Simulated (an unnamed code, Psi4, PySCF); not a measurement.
System: 1,1-difluoroethane, C$_{2}$H$_{4}$F$_{2}$, net charge 0, singlet state. SMILES: FC(C)F
Geometry: optimised at B3LYP-D3(BJ)/def2-TZVP (unnamed code).

B3LYP/STO-3G beside other levels, property by property. Set-up: no dispersion term unless named; each state is the SCF solution reached for its charge and spin; UHF or UKS for open shells; atomisation electronic, to ground-state atoms; 6-31G* and kin with 6d, 5d where marked; no spin-orbit coupling; non-relativistic; valence correlation only. Basis-set limits of correlation are two-point, X^-3; Hartree-Fock from the larger set (for Q and 5 zeta extrapolated as (X+1)exp(-9√X)). The bracket is a focal-point correction in the basis named. First-principles rows: single points at B3LYP-D3(BJ) geometries (unnamed code), with unscaled harmonic terms from B3LYP/6-31G* (unnamed code) at its own minima, enthalpies of formation by atomisation with measured atoms. Levels can end on unlike triplets.

Measured values: CRC Handbook, as tabulated in the package chemicals; NIST CCCBDB, as tabulated in the package chemicals; they hold spin-orbit and core effects, anharmonicity. Coupled cluster (unnamed code) is a level with limits of its own, used here on species with T1 under 0.025 (0.045 for open shells) and stable references: (a) RI-MP2/CBS(aug-cc-pVTZ,aug-cc-pVQZ)+[CCSD(T)-MP2]/aug-cc-pVTZ; (b) CCSD(T)/CBS(aug-cc-pVTZ,aug-cc-pVQZ); (c) CCSD(T)/CBS(cc-pVQZ,cc-pV5Z).

| property | B3LYP/STO-3G (unnamed code) | PBE/6-31G* (unnamed code) | M06-2X/6-31G* (5d) (PySCF) | wB97X-D/6-31G* (Psi4) | to compare with |
|---|---|---|---|---|---|
| C-H bond dissociation enthalpy at 298 K, to C[C](F)F + H atom (kcal/mol) | 103.6 | 94.5 | 99.4 | 98.1 | 101.1 coupled cluster (c) |
| size of the dipole moment (D) | 1.16 | 1.83 | 2.11 | 2.08 | 2.27 measured |
| vertical triplet-singlet gap, E(triplet) - E(singlet) (eV) | 10.84 | 9.63 | 10.90 | 10.64 | 9.34 coupled cluster (b) |
| atomisation energy (kcal/mol) | 824.7 | 763.9 | 742.5 | 740.6 | 737.7 coupled cluster (c) |
| vertical ionisation energy to the doublet (eV) | 8.78 | 11.41 | 12.50 | 12.19 | 12.93 coupled cluster (b) |
| enthalpy of formation at 298 K (kcal/mol) | -206.3 | -145.5 | -124.1 | -122.3 | -118.8 measured |
| C-C bond dissociation enthalpy at 298 K, to [CH3] (CH3) + F[CH]F (kcal/mol) | 92.9 | 96.5 | 100.4 | 97.8 | 97.4 coupled cluster (a) |
| C-H bond dissociation enthalpy at 298 K, to [CH2]C(F)F + H atom (kcal/mol) | 130.8 | 102.6 | 105.1 | 105.0 | 104.9 coupled cluster (c) |

As the rows show:
- C-H bond dissociation enthalpy at 298 K, to C[C](F)F + H atom: B3LYP/STO-3G lies 2.5 kcal/mol above coupled cluster.
- size of the dipole moment: B3LYP/STO-3G lies 1.11 D below the measured value.
- vertical triplet-singlet gap, E(triplet) - E(singlet): B3LYP/STO-3G lies 1.50 eV above coupled cluster.
- atomisation energy: B3LYP/STO-3G lies 87.0 kcal/mol above coupled cluster.
- vertical ionisation energy to the doublet: B3LYP/STO-3G lies 4.15 eV below coupled cluster.
- enthalpy of formation at 298 K: B3LYP/STO-3G lies 87.5 kcal/mol below the measured value.
- C-C bond dissociation enthalpy at 298 K, to [CH3] (CH3) + F[CH]F: B3LYP/STO-3G lies 4.5 kcal/mol below coupled cluster.
- C-H bond dissociation enthalpy at 298 K, to [CH2]C(F)F + H atom: B3LYP/STO-3G lies 25.9 kcal/mol above coupled cluster.

The properties are those with a value to compare with, at most eight drawn at random. No case is left out for the size of its miss. Left out are saddle points of the reference geometry, anions that the best level run finds unbound, excited spin states, species near biochemistry, 298 K rows of species without real B3LYP wavenumbers, cases with under five habitual levels, runs that failed or that the program found above a lower state of the same kind, table entries that another table contradicts, and a share of species set aside by lot.
